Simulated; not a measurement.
Species: H4BSiO3 (charge 0, doublet). SMILES: OB(O)O[SiH2]
Geometry: optimised at B3LYP-D3(BJ)/def2-TZVP.

Wanted: enthalpy of formation at 298 K, in kcal/mol. Terms: non-relativistic; valence correlation only; spin-orbit terms left out; UHF or UKS for open shells; 6-311+G** with 5d, 6d on Na to Ar; dispersion terms only where a functional's name holds one. CBS marks a two-point X^-3 extrapolation of the correlation energy; Hartree-Fock from the larger set. First-principles rows: single points at B3LYP-D3(BJ) geometries, with unscaled harmonic terms from B3LYP/6-31G* at its own minima, enthalpies of formation by atomisation with measured atoms.

```
species       coefficient  E at B3LYP/6-311+G**, Eh  E at PBE/def2-TZVPD, Eh  H(298 K) - E, kcal/mol
------------  -----------  ---------------------------------  --------------------------------  ----------------------
OB(O)O[SiH2]           +1                         -542.68278                        -542.25955                   39.07
B atom                 -1                          -24.66247                         -24.61015                       -
H atom                 -4                           -0.50216                          -0.49962                       -
O atom                 -3                          -75.08988                         -75.01069                       -
Si atom                -1                         -289.39468                        -289.22297                       -
```

The atoms take no thermal term, since their enthalpies of formation at 0 K are used: the result is the sum of coefficient times E, plus the molecule's thermal term, plus number times (enthalpy of formation minus H(298) - H(0)) over the atoms. Measured values of the atoms (G2/97 table in ASE), kcal/mol:

```json
[
 {"atom": "B", "number": "1", "enthalpy of formation of the gas at 0 K": "136.20", "H(298) - H(0) of the element's standard state": "0.29"},
 {"atom": "H", "number": "4", "enthalpy of formation of the gas at 0 K": "51.63", "H(298) - H(0) of the element's standard state": "1.01"},
 {"atom": "O", "number": "3", "enthalpy of formation of the gas at 0 K": "58.99", "H(298) - H(0) of the element's standard state": "1.04"},
 {"atom": "Si", "number": "1", "enthalpy of formation of the gas at 0 K": "106.60", "H(298) - H(0) of the element's standard state": "0.76"}
]
```

Coupled cluster is a level with limits of its own, used here on species with T1 under 0.025 (0.045 for open shells) and stable references: CCSD(T)/CBS(cc-pV(T+d)Z,cc-pV(Q+d)Z). Value to compare with, CCSD(T)/CBS(cc-pV(T+d)Z,cc-pV(Q+d)Z): -210.7 kcal/mol. 1 Eh = 627.5095 kcal/mol.

Work the quantity out at each level, and compare with CCSD(T)/CBS(cc-pV(T+d)Z,cc-pV(Q+d)Z).


- B3LYP/6-311+G**: the sum of coefficient times E is -1.34735 Eh, or -845.47 kcal/mol; the thermal terms add 39.07; the atoms' measured terms add 618.08. Result: -188.3 kcal/mol. Its difference against CCSD(T)/CBS(cc-pV(T+d)Z,cc-pV(Q+d)Z) is 22.4 kcal/mol.
- PBE/def2-TZVPD: the sum of coefficient times E is -1.39588 Eh, or -875.93 kcal/mol; the thermal terms add 39.07; the atoms' measured terms add 618.08. Result: -218.8 kcal/mol. Its difference against CCSD(T)/CBS(cc-pV(T+d)Z,cc-pV(Q+d)Z) is -8.1 kcal/mol.
